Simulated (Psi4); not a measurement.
# AlH3 (SMILES [AlH3]): PBE0/def2-TZVP

Aim: the vertical electron affinity of AlH3 at PBE0/def2-TZVP, from 2 runs. The job is set up through a Python script.

The calculation is run with Psi4 1.11.

4 further runs of the same task are left out: 4 set aside as unsound or not needed. Runs told in other sessions of the task aren't counted.

## 1. The molecule

AlH3 has 4 atoms, charge 0, and is taken as a singlet. SMILES: `[AlH3]`. Geometry: relaxed at PBE0-D4/def2-TZVP.

Bond lengths: Al1–H2 1.586 Å, Al1–H3 1.586 Å, Al1–H4 1.586 Å. Angles: H2–Al1–H3 120.0°, H2–Al1–H4 120.0°, H3–Al1–H4 120.0°.

## 2. A single-point energy at PBE0/def2-TZVP

alh3.py

```python
import psi4

psi4.set_memory(1600000000)
psi4.set_num_threads(1)
psi4.set_output_file('run.log', False)

molecule = psi4.geometry("""
0 1
Al     0.013700    -0.014800    -0.005100
H      0.633200     0.670900     1.283600
H     -1.340800    -0.832000     0.105100
H      0.749400     0.115700    -1.403900
symmetry c1
""")

psi4.set_options({
    'puream': True,
    'scf_type': 'pk',
    'dft_radial_points': 150,
    'dft_spherical_points': 974,
})

E = psi4.energy("pbe0/def2-TZVP")
print(f'pbe0/def2-TZVP energy: {E:.10f} Eh')
```

Run with:

```bash
$ python alh3.py
```

run.log:

```text
[...]
  Running in c1 symmetry.
[...]
  Nuclear repulsion =   13.592190814956911
[...]
  Multiplicity = 1
[...]
  Nalpha       = 8
  Nbeta        = 8
[...]
    Number of basis functions: 55
[...]
   @RKS iter   1:  -244.05707386396304   -4.23379e-01   4.12498e-03 DIIS/ADIIS
[...]
   @RKS iter   5:  -244.07871400697900   -1.29879e-07   9.77542e-07 DIIS
[...]
    Orbital Energies [Eh]
    ---------------------
    Doubly Occupied:
       1A    -56.148397     2A     -4.181029     3A     -2.716569
       4A     -2.707202     5A     -2.707202     6A     -0.433463
       7A     -0.315183     8A     -0.315172
[...]
  @RKS Final Energy:  -244.07871400697900
   => Energetics <=
    Nuclear Repulsion Energy =             13.5921908149569113
    One-Electron Energy =                -365.7851004729601527
    Two-Electron Energy =                 122.9321196244590055
    DFT Exchange-Correlation Energy =     -14.8179239734347412
    Empirical Dispersion Energy =           0.0000000000000000
    VV10 Nonlocal Energy =                  0.0000000000000000
    Total Energy =                       -244.0787140069789984
[...]
 Multipole Moments:
 ------------------------------------------------------------------------------------
     Multipole            Electronic (a.u.)      Nuclear  (a.u.)        Total (a.u.)
 ------------------------------------------------------------------------------------
 L = 1.  Multiply by 2.5417464519 to convert [e a0] to [Debye]
 Dipole X            :         -0.0010433            0.0006119           -0.0004314
 Dipole Y            :          0.0014744           -0.0008742            0.0006002
 Dipole Z            :         -0.0001318            0.0000874           -0.0000444
 Magnitude           :                                                    0.0007405
[...]
```

On the terminal:

```text
pbe0/def2-TZVP energy: -244.0787140070 Eh
```

Run time: 9 s. Hardware: 1 thread of AMD EPYC 7B13 (Zen 3), shared host; peak memory 1.1 GiB.

## 3. The doublet anion at the same level

run.py

```python
import psi4

psi4.set_memory('1600 MB')
psi4.set_num_threads(1)
psi4.set_output_file('run.log', False)

m = psi4.geometry("""
-1 2
Al     0.013700    -0.014800    -0.005100
H      0.633200     0.670900     1.283600
H     -1.340800    -0.832000     0.105100
H      0.749400     0.115700    -1.403900
symmetry c1
""")

psi4.set_options({
    'reference': 'uks',
    'puream': True,
    'scf_type': 'pk',
    'dft_radial_points': 150,
    'dft_spherical_points': 974,
    'maxiter': 100,
})

energy_value = psi4.energy('pbe0/def2-TZVP')
print('E =', round(energy_value, 9))
```

Run with:

```bash
$ python run.py
```

run.log:

```text
[...]
  Running in c1 symmetry.
[...]
  Nuclear repulsion =   13.592190814956911
[...]
  Multiplicity = 2
[...]
  Nalpha       = 9
  Nbeta        = 8
[...]
    Number of basis functions: 55
[...]
   @UKS iter   1:  -244.00388752139310   -3.70192e-01   5.88635e-03 ADIIS/DIIS
[...]
   @UKS iter   7:  -244.08315758213698   -3.32543e-08   4.54956e-07 DIIS
[...]
   @S^2 Observed:                7.555950744E-01
[...]
    Orbital Energies [Eh]
    ---------------------
    Alpha Occupied:
       1A    -55.895841     2A     -3.930142     3A     -2.464042
       4A     -2.458019     5A     -2.458019     6A     -0.217826
       7A     -0.100609     8A     -0.100600     9A      0.061933
    Alpha Virtual:
      10A      0.220091    11A      0.229472    12A      0.229478
      13A      0.305358    14A      0.336051    15A      0.336053
      16A      0.361251    17A      0.361256    18A      0.401792
      19A      0.451854    20A      0.482298    21A      0.482309
      22A      0.574172    23A      0.678652    24A      0.678661
      25A      0.884087    26A      0.919252    27A      0.923603
[...]
  @UKS Final Energy:  -244.08315758213698
   => Energetics <=
    Nuclear Repulsion Energy =             13.5921908149569113
    One-Electron Energy =                -369.5924925611250274
    Two-Electron Energy =                 126.8672941034029691
    DFT Exchange-Correlation Energy =     -14.9501499393718067
    Empirical Dispersion Energy =           0.0000000000000000
    VV10 Nonlocal Energy =                  0.0000000000000000
    Total Energy =                       -244.0831575821369768
  UHF NO Occupations:
  HONO-2 :    7  A 1.9997029
  HONO-1 :    8  A 1.9977946
[...]
 Multipole Moments:
 ------------------------------------------------------------------------------------
     Multipole            Electronic (a.u.)      Nuclear  (a.u.)        Total (a.u.)
 ------------------------------------------------------------------------------------
 L = 1.  Multiply by 2.5417464519 to convert [e a0] to [Debye]
 Dipole X            :         -0.0004161            0.0006119            0.0001958
 Dipole Y            :          0.0004496           -0.0008742           -0.0004246
 Dipole Z            :          0.0001106            0.0000874            0.0001981
 Magnitude           :                                                    0.0005078
[...]
```

On the terminal:

```text
E = -244.083157582
```

Run time: 15 s. Hardware: 1 thread of AMD EPYC 7B13 (Zen 3), shared host; peak memory 1.1 GiB.

## 4. What came out

At PBE0/def2-TZVP:

| quantity | value |
| --- | --- |
| singlet AlH3: total energy | -244.07871 Eh |
| singlet AlH3: dipole moment | 0.00 D |
| singlet AlH3: HOMO energy | -8.58 eV |
| singlet AlH3: LUMO energy | -1.75 eV |
| singlet AlH3: HOMO–LUMO gap | 6.83 eV |
| doublet anion: total energy | -244.08316 Eh |
| doublet anion: HOMO energy (highest over α and β) | 1.69 eV |
| doublet anion: LUMO energy (lowest over α and β) | 4.32 eV |
| doublet anion: ⟨S²⟩ | 0.756 |
| vertical electron affinity (to the doublet anion) | 0.121 eV |

What this shows: At fixed nuclei the extra electron is bound by 0.12 eV (11.7 kJ/mol). The basis has no diffuse functions, so the error can be as large as this value. The HOMO (doublet anion) lies at positive energy, 1.69 eV, from the functional's self-interaction, a short basis or an electron that isn't bound; only total energies against the neutral tell.
